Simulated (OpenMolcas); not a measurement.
# SO (sulfur oxide): levels of theory compared

We compute a comparison of 6 runs (UHF/STO-3G, UB3LYP/6-31G*, U-revPBE/def2-TZVPPD, UTPSS/def2-TZVPPD, ROMP2/def2-TZVPPD) of SO (sulfur oxide). 

The calculation is run with OpenMolcas 26.06.

### Step 1. The system as given

SO: 2 atoms, total charge 0, spin state triplet. SMILES: `O=S`. Geometry: the measured bond length.

Bond lengths: O1–S2 1.481 Å.

### Step 2. Energy and forces at UHF/STO-3G (run 1)

Contents of run.input:

```
* OS Hartree-Fock

&GATEWAY
 BasLib=$CurrDir
 Coord
 2
 angstrom
 O        0.000000       0.000000       0.000000
 S        0.000000       0.000000       1.481087
 Basis=STO-3G
 Group=NoSym

&SEWARD

&SCF
 UHF
 Spin=3
 Thresholds=1e-10 1e-07 1e-07 1e-05
 PrOrbitals=1

&ALASKA
```

The basis set STO-3G is read from a file made from the Basis Set Exchange's data (not shown).

On the command line:

```bash
$ export MOLCAS_MEM=1860
$ pymolcas run.input > run.log
```

Output:

```text
--- Start Module: gateway ---
[...]
--- Stop Module: gateway /rc=_RC_ALL_IS_WELL_ ---
[...]
      Basis functions           14
[...]
--- Start Module: scf ---
[...]
       Convergence after  16 Iterations
[...]
::    Total SCF energy                               -466.9556649764
[...]
      Total spin, S                                     1.0015002032
[...]
      Total electronic charge=   24.000000
      Total            charge=   -0.000000
[...]
      Dipole Moment (debye):
      Origin of the operator (angstrom)=    0.0000    0.0000    0.9872
                   X= -7.1469E-16               Y=  1.0010E-15               Z=  6.1050E-01           Total=  6.1050E-01
      Quadrupole Moment (debye*angstrom):
[...]
--- Stop Module: scf /rc=_RC_ALL_IS_WELL_ ---
--- Start Module: alaska ---
[...]
 *              Molecular gradients               *
 **************************************************
  Irreducible representation: a
 ------------------------------------------------------------------------------------------
                              X                       Y                       Z
 ------------------------------------------------------------------------------------------
  O1               -4.97748727701761E-17   -2.02240874908699E-16    8.32759179986091E-02
  S2                4.97748727701758E-17    2.02240874908699E-16   -8.32759179986162E-02
 ------------------------------------------------------------------------------------------
--- Stop Module: alaska /rc=_RC_ALL_IS_WELL_ ---
[...]
```

Wall time 1.7 s (1 thread of Arm Neoverse V2, shared host); peak memory 0.37 GiB.

### Step 3. Energy and gradient at UB3LYP/6-31G(d) (spherical functions) (run 2)

Contents of input.xyz:

```xyz
2

O      0.000000     0.000000     0.000000
S      0.000000     0.000000     1.481087
```

Contents of run.inp:

```
* OS Kohn-Sham DFT

&GATEWAY
 BasLib=$CurrDir
 Coord=input.xyz
 Basis=6-31Gs
 Group=NoSym

&SEWARD
 GridInput
 Grid=UltraFine
 End of Grid

&SCF
 UHF
 Spin=3
 KSDFT=B3LYP
 Thresholds=1e-10 1e-07 1e-07 1e-05
 PrOrbitals=1 1

&ALASKA
```

The basis set 6-31G* is read from a file made from the Basis Set Exchange's data (not shown).

On the command line:

```bash
$ export MOLCAS_MEM=1860
$ pymolcas run.inp > run.log
```

Output:

```text
--- Start Module: gateway ---
[...]
--- Stop Module: gateway /rc=_RC_ALL_IS_WELL_ ---
[...]
      Basis functions           32
[...]
--- Start Module: scf ---
[...]
       Convergence after  16 Iterations
[...]
::    Total KS-DFT energy                            -473.3468910970
[...]
      Total spin, S                                     1.0020491037
[...]
      Total electronic charge=   24.000000
      Total            charge=   -0.000000
[...]
      Dipole Moment (debye):
      Origin of the operator (angstrom)=    0.0000    0.0000    0.9872
                   X= -2.6931E-16               Y= -1.6795E-15               Z=  1.4949E+00           Total=  1.4949E+00
      Quadrupole Moment (debye*angstrom):
[...]
--- Stop Module: scf /rc=_RC_ALL_IS_WELL_ ---
[...]
--- Start Module: alaska ---
[...]
 *              Molecular gradients               *
 **************************************************
  Irreducible representation: a
 ------------------------------------------------------------------------------------------
                              X                       Y                       Z
 ------------------------------------------------------------------------------------------
  O1                1.47109677384639E-15    3.99998291371528E-16    3.91116409589607E-02
  S2               -1.47364623713850E-15   -3.89962750891578E-16   -3.91116409589607E-02
 ------------------------------------------------------------------------------------------
--- Stop Module: alaska /rc=_RC_ALL_IS_WELL_ ---
[...]
```

Wall time 6 s (1 thread of Arm Neoverse V2, shared host); peak memory 0.37 GiB.

### Step 4. Energy and forces at UB3LYP/6-31G(d) (Cartesian functions) (run 3)

Contents of mol.inp:

```
&GATEWAY
 BasLib = $CurrDir
 Coord
 2
 angstrom
 O        0.000000       0.000000       0.000000
 S        0.000000       0.000000       1.481087
 Basis = 6-31Gs
 Group = NoSym

&SEWARD
 GridInput
 Grid=UltraFine
 End of Grid

&SCF
 UHF
 Spin = 3
 KSDFT = B3LYP
 Thresholds = 1e-10 1e-07 1e-07 1e-05
 PrOrbitals = 1 1

&ALASKA
```

The basis set 6-31G* is read from a file made from the Basis Set Exchange's data (not shown).

On the command line:

```bash
$ export MOLCAS_MEM=1860
$ pymolcas mol.inp > mol.log
```

Output:

```text
--- Start Module: gateway ---
[...]
--- Stop Module: gateway /rc=_RC_ALL_IS_WELL_ ---
[...]
      Basis functions           34
[...]
--- Start Module: scf ---
[...]
       Convergence after  16 Iterations
[...]
::    Total KS-DFT energy                            -473.3511758397
[...]
      Total spin, S                                     1.0020689539
[...]
      Total electronic charge=   24.000000
      Total            charge=   -0.000000
[...]
      Dipole Moment (debye):
      Origin of the operator (angstrom)=    0.0000    0.0000    0.9872
                   X=  2.2545E-15               Y= -3.3153E-16               Z=  1.4978E+00           Total=  1.4978E+00
      Quadrupole Moment (debye*angstrom):
[...]
--- Stop Module: scf /rc=_RC_ALL_IS_WELL_ ---
[...]
--- Start Module: alaska ---
[...]
 *              Molecular gradients               *
 **************************************************
  Irreducible representation: a
 ------------------------------------------------------------------------------------------
                              X                       Y                       Z
 ------------------------------------------------------------------------------------------
  O1                3.94006942922763E-16   -1.90417741553103E-16    3.92587578555066E-02
  S2               -3.93139475305656E-16    1.71115660630192E-16   -3.92587578555137E-02
 ------------------------------------------------------------------------------------------
--- Stop Module: alaska /rc=_RC_ALL_IS_WELL_ ---
[...]
```

It took 6 s on 1 thread of Arm Neoverse V2, shared host; peak memory 0.37 GiB.

Runs 4 to 5 aren't shown in full; the table further down has their settings and results.

### Step 5. The energy at ROMP2/def2-TZVPPD (run 6)

Contents of struct.xyz:

```xyz
2

O      0.000000     0.000000     0.000000
S      0.000000     0.000000     1.481087
```

Contents of mol.input:

```
&GATEWAY
  BasLib=$CurrDir
  Coord=struct.xyz
  Basis=def2-TZVPPD
  Group=NoSym

&SEWARD

&SCF
  UHF
  Spin=3
  Thresholds=1e-10 1e-07 1e-07 1e-05
  PrOrbitals=1 1

&RASSCF
  FileOrb=$Project.UnaOrb
  Spin=3
  Nactel=2 0 0
  Inactive=11
  Ras2=2
  OutOrbitals=Canonical
  OrbListing=Few

&CASPT2
  IPEA=0.0
  Frozen=6
```

The basis set def2-TZVPPD is read from a file made from the Basis Set Exchange's data (not shown).

On the command line:

```bash
$ export MOLCAS_MEM=1860
$ pymolcas mol.input > mol.log
```

Output:

```text
--- Start Module: gateway ---
[...]
--- Stop Module: gateway /rc=_RC_ALL_IS_WELL_ ---
[...]
      Basis functions           91
[...]
       Convergence after  19 Iterations
[...]
::    Total SCF energy                               -472.4062985934
[...]
      Total spin, S                                     1.0190924040
[...]
--- Start Module: rasscf ---
[...]
      Number of active orbitals                  2
[...]
      Spin quantum number                      1.0
[...]
      Active orbitals                            2
[...]
      Number of CSFs                             1
[...]
      Number of root(s) required                 1
[...]
      Convergence after 11 iterations
[...]
      printout of CI-coefficients larger than  0.05 for root  1
      energy=    -472.389461
      conf/sym  11     Coeff  Weight
             1  uu   1.00000 1.00000
      Natural orbitals and occupation numbers for root  1
      sym 1:   1.000000   1.000000
      ************************************************************************************************************************
      *                                                    Final results                                                     *
[...]
::    RASSCF root number  1 Total energy:   -472.38946098
[...]
      Total electronic charge=   24.000000
      Total            charge=   -0.000000
[...]
      Dipole Moment (debye):
      Origin of the operator (angstrom)=    0.0000    0.0000    0.9872
                   X= -7.2676E-08               Y= -1.1811E-07               Z=  2.2339E+00           Total=  2.2339E+00
      Quadrupole Moment (debye*angstrom):
[...]
--- Stop Module: rasscf /rc=_RC_ALL_IS_WELL_ ---
[...]
      E2 (Variational):          -0.4241556590
      Total energy:            -472.8136166368
[...]
      Reference weight:           0.85852
[...]
::    CASPT2 Root  1     Total energy:   -472.81361664
[...]
```

Wall time 9 s (1 thread of Arm Neoverse V2, shared host); peak memory 0.5 GiB.

### Step 6. Overview of the runs

```tsv
run	level	integration grid	Cartesian functions	energy (Eh)	dipole moment (D)	HOMO energy (eV)	LUMO energy (eV)	wall time
1	UHF/STO-3G	–	no	-466.955665	0.61	-7.62	6.75	1.7 s
2	UB3LYP/6-31G* (spherical functions)	UltraFine	no	-473.346891	1.49	-7.02	-3.27	6 s
3	UB3LYP/6-31G* (Cartesian functions)	UltraFine	yes	-473.351176	1.50	-7.03	-3.27	6 s
4	U-revPBE/def2-TZVPPD	UltraFine	no	-473.325804	1.32	-6.08	-4.34	20 s
5	UTPSS/def2-TZVPPD	UltraFine	no	-473.447880	1.34	-6.26	-4.30	34 s
6	ROMP2/def2-TZVPPD	–	no	-472.813617	–	–	–	9 s
```

### Step 7. Summary of results

| quantity | value |
| --- | --- |
| run 6: total energy | -472.81362 Eh |

In words: Over runs 1, 2, 3, 4, 5 the dipole moment (its size) runs from 0.61 D (UHF/STO-3G) to 1.50 D (UB3LYP/6-31G*). The two ends differ in method and basis. Totals of different functionals can't be ranked against each other. In run 1 the basis is minimal, so the values are rough. All runs together took 76 s, the longest 34 s.
